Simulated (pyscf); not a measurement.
Structures and frequencies: ωB97X-D3(BJ)/def2-SVP in PySCF.

Q: For the elementary gas-phase step H₃C–Al(F)–CH₂–Cl + H₂ → CH₄ + H₃C–Al(F)–Cl (singlet surface; Al–C, C–Cl, H–H broken, C–H, C–H, Al–Cl formed), what barrier and reaction energy does ωB97M-D3(BJ)/def2-TZVP give, measured from the separated reactants?

A: ΔE‡ = 31.6 kcal/mol, ΔE = -61.6 kcal/mol. Zero-point energy shifts the barrier by +0.1 kcal/mol. It is a multi-bond step, with an imaginary mode of 366i cm⁻¹. On the reactant side the descent ends in a weak complex of H₂ with H₃C–Al(F)–CH₂–Cl, 0.6 kcal/mol under the separated species and 32.3 kcal/mol under the saddle at ωB97X-D3(BJ)/def2-TZVP. On the product side the descent ends in a complex (not fully relaxed), 4.2 kcal/mol under the separated species and 95.9 kcal/mol under the saddle at ωB97X-D3(BJ)/def2-TZVP. What is counted as formed (Al–Cl) is already present as a dative contact within the separate H₃C–Al(F)–CH₂–Cl molecule, before H₂ comes near. This is the saddle that the search found; another between the same sides may lie lower.
